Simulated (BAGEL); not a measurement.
**CH5OSi (SMILES OC[SiH2]) at ROHF/6-311+G(d,p) (density fitting with qzvpp-jkfit)**

What is the energy change on altering one bond length of CH5OSi at ROHF/6-311+G** (density fitting with qzvpp-jkfit)? 

The calculation is run with BAGEL 1.2.2.

## 1. Starting point

CH5OSi: 8 atoms, total charge 0, spin state doublet. As SMILES, `OC[SiH2]`. The shape comes from GFN2-xTB, which is rough for such elements, and wasn't checked as a minimum.

Bond lengths: O1–C2 1.422 Å, C2–Si3 1.911 Å, O1–H4 0.963 Å, C2–H5 1.098 Å, C2–H6 1.094 Å, Si3–H7 1.457 Å, Si3–H8 1.455 Å. Angles: O1–C2–Si3 111.5°, O1–C2–H5 110.4°, O1–C2–H6 104.8°, Si3–C2–H5 113.0°, Si3–C2–H6 110.0°, C2–O1–H4 108.6°, C2–Si3–H7 111.8°, C2–Si3–H8 111.4°, H5–C2–H6 106.8°, H7–Si3–H8 115.6°.

## 2. A single-point energy at ROHF/6-311+G(d,p) (density fitting with qzvpp-jkfit)

The input, input.json:

```json
{ "bagel" : [

{
  "title" : "molecule",
  "basis" : "6-311+gss.json",
  "df_basis" : "qzvpp-jkfit",
  "angstrom" : true,
  "geometry" : [
    { "atom" : "O", "xyz" : [      -0.742090,       1.000740,      -1.036980 ] },
    { "atom" : "C", "xyz" : [      -0.292450,       0.570250,       0.241160 ] },
    { "atom" : "Si", "xyz" : [       0.559470,      -1.137540,       0.146770 ] },
    { "atom" : "H", "xyz" : [      -1.420000,       0.391110,      -1.345720 ] },
    { "atom" : "H", "xyz" : [      -1.117020,       0.597870,       0.965140 ] },
    { "atom" : "H", "xyz" : [       0.428560,       1.331100,       0.553770 ] },
    { "atom" : "H", "xyz" : [       1.086880,      -1.551530,       1.440480 ] },
    { "atom" : "H", "xyz" : [       1.496660,      -1.202000,      -0.964620 ] }
  ]
},

{ "title" : "rohf", "charge" : 0, "nopen" : 1 },

{ "title" : "print", "file" : "orbitals.molden", "orbitals" : true }

]}
```

The basis set 6-311+G** is read from a file made from the Basis Set Exchange's data (not shown).

The run is started by

```
BAGEL_NUM_THREADS=1 BAGEL input.json > input.out
```

The program printed:

```text
* using 1 threads per process

  ===============================================================
  ===============================================================

  *** Geometry ***

  { "atom" : "O", "xyz" : [     -1.402347,      1.891125,     -1.959608 ] },
  { "atom" : "C", "xyz" : [     -0.552650,      1.077616,      0.455726 ] },
  { "atom" : "Si", "xyz" : [      1.057245,     -2.149639,      0.277355 ] },
  { "atom" : "H", "xyz" : [     -2.683411,      0.739091,     -2.543042 ] },
  { "atom" : "H", "xyz" : [     -2.110862,      1.129811,      1.823850 ] },
  { "atom" : "H", "xyz" : [      0.809861,      2.515414,      1.046474 ] },
  { "atom" : "H", "xyz" : [      2.053906,     -2.931967,      2.722113 ] },
  { "atom" : "H", "xyz" : [      2.828278,     -2.271451,     -1.822868 ] },

  Number of auxiliary basis functions:      370

  Since a DF basis is specified, we compute 2- and 3-index integrals:
    o Being stored without compression. Storage requirement is 0.032 GB

  Number of basis functions:      104
  Number of electrons      :       33

    * METHOD: MOLECULE                             0.15

  *** Open-shell HF ***

  === Nuclear Repulsion ===
   103.6298021887

      * DIIS with orbital gradients will be used.

  === ROHF iteration (6-311+gss.json) ===
      0       -404.24415786          0.05472114           0.09
      1       -404.42446112          0.03953869           0.08
      2       -404.49730029          0.02617256           0.08
      3       -404.54766887          0.00196213           0.09
      4       -404.54854023          0.00091353           0.08
      5       -404.54876171          0.00024814           0.08
      6       -404.54881090          0.00007266           0.08
      7       -404.54882917          0.00001612           0.09
      8       -404.54883535          0.00000663           0.08
      9       -404.54883613          0.00000212           0.09
     10       -404.54883653          0.00000069           0.09
     11       -404.54883659          0.00000032           0.08
     12       -404.54883661          0.00000012           0.09
     13       -404.54883661          0.00000005           0.09
     14       -404.54883661          0.00000002           0.09
     15       -404.54883661          0.00000001           0.08
    * SCF iteration converged.

    * S^2 (ROHF) is 0.7500

    * Permanent dipole moment:
           (    0.228217,     0.430683,    -0.415806) a.u.

    * METHOD: ROHF                                 1.52

    * METHOD: PRINT                                0.03

  ===============================================================
```

Run time: 1.8 s. Hardware: 1 thread of Arm Neoverse V1, shared host; peak memory 0.11 GiB.

## 3. The distorted shape, same level

The input, job.json:

```json
{ "bagel" : [

{
  "title" : "molecule",
  "basis" : "6-311+gss.json",
  "df_basis" : "qzvpp-jkfit",
  "angstrom" : "true",
  "geometry" : [
    { "atom" : "O", "xyz" : [   -1.374985,    1.497531,   -2.589440 ] },
    { "atom" : "C", "xyz" : [   -0.925345,    1.067041,   -1.311300 ] },
    { "atom" : "Si", "xyz" : [   -0.073425,   -0.640749,   -1.405690 ] },
    { "atom" : "H", "xyz" : [   -2.052895,    0.887901,   -2.898180 ] },
    { "atom" : "H", "xyz" : [   -1.749915,    1.094661,   -0.587320 ] },
    { "atom" : "H", "xyz" : [   -0.204335,    1.827891,   -0.998690 ] },
    { "atom" : "H", "xyz" : [    1.086880,   -1.551530,    1.440480 ] },
    { "atom" : "H", "xyz" : [    0.863765,   -0.705209,   -2.517080 ] }
  ]
},
{
  "title" : "rohf",
  "nopen" : 1
},
{
  "title" : "print",
  "file" : "orbitals.molden",
  "orbitals" : "true"
}

]}
```

The basis set 6-311+G** is read from a file made from the Basis Set Exchange's data (not shown).

The run is started by

```
BAGEL_NUM_THREADS=1 BAGEL job.json > job.out
```

The program printed:

```text
* using 1 threads per process

  ===============================================================
  ===============================================================

  *** Geometry ***

  { "atom" : "O", "xyz" : [     -2.598345,      2.829923,     -4.893332 ] },
  { "atom" : "C", "xyz" : [     -1.748649,      2.016415,     -2.477998 ] },
  { "atom" : "Si", "xyz" : [     -0.138753,     -1.210840,     -2.656369 ] },
  { "atom" : "H", "xyz" : [     -3.879409,      1.677890,     -5.476766 ] },
  { "atom" : "H", "xyz" : [     -3.306860,      2.068609,     -1.109874 ] },
  { "atom" : "H", "xyz" : [     -0.386137,      3.454213,     -1.887251 ] },
  { "atom" : "H", "xyz" : [      2.053906,     -2.931967,      2.722113 ] },
  { "atom" : "H", "xyz" : [      1.632279,     -1.332652,     -4.756592 ] },

  Number of auxiliary basis functions:      370

  Since a DF basis is specified, we compute 2- and 3-index integrals:
    o Being stored without compression. Storage requirement is 0.032 GB

  Number of basis functions:      104
  Number of electrons      :       33

    * METHOD: MOLECULE                             0.16

  *** Open-shell HF ***

  === Nuclear Repulsion ===
    99.9373748328

      * DIIS with orbital gradients will be used.

  === ROHF iteration (6-311+gss.json) ===
      0       -404.04122178          0.05708886           0.09
      1       -404.20701084          0.04612143           0.09
      2       -404.31079821          0.03217150           0.09
      3       -404.39528710          0.00397574           0.09
      4       -404.40912968          0.00329370           0.09
      5       -404.42044915          0.00238816           0.09
      6       -404.42736042          0.00058971           0.09
      7       -404.42908705          0.00018319           0.09
      8       -404.42898023          0.00008346           0.09
      9       -404.42898137          0.00002162           0.09
     10       -404.42899382          0.00000805           0.09
     11       -404.42899629          0.00000393           0.09
     12       -404.42899577          0.00000207           0.09
     13       -404.42899548          0.00000138           0.10
     14       -404.42899537          0.00000074           0.10
     15       -404.42899537          0.00000017           0.09
     16       -404.42899541          0.00000006           0.10
     17       -404.42899541          0.00000002           0.10
     18       -404.42899541          0.00000001           0.09
    * SCF iteration converged.

    * S^2 (ROHF) is 0.7500

    * Permanent dipole moment:
           (    0.189918,     0.001812,    -0.051256) a.u.

    * METHOD: ROHF                                 1.89

    * METHOD: PRINT                                0.03

  ===============================================================
```

It took 2.2 s on 1 thread of Arm Neoverse V1, shared host; peak memory 0.11 GiB.

## 4. Summary of results

Level: ROHF/6-311+G** (density fitting with qzvpp-jkfit).

| quantity | value |
| --- | --- |
| first shape: total energy | -404.54884 Eh |
| first shape: dipole moment | 1.63 D |
| first shape: ⟨S²⟩ | 0.750 |
| distorted shape: total energy | -404.42900 Eh |
| distorted shape: dipole moment | 0.50 D |
| distorted shape: ⟨S²⟩ | 0.750 |
| energy change with the Si3–H7 bond stretched from 1.457 to 3.206 Å | 3.261 eV |

What this shows: With the Si3–H7 bond stretched from 1.457 to 3.206 Å the energy rises by 3.26 eV (75 kcal/mol). The first shape isn't relaxed at this level, so the change isn't measured from a minimum.
